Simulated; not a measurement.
1T (CdI2-type) ZrS2, treated with r²SCAN-D4 (PAW).

Give the computed interlayer binding energy, layer repeat distance and gap between the layers.


interlayer binding energy: 13.6 meV/Å²
layer repeat distance: 5.933 Å
gap between the layers: 3.057 Å

Computed values are for the static lattice.

It cost roughly 2.3 core-minutes of CPU time.
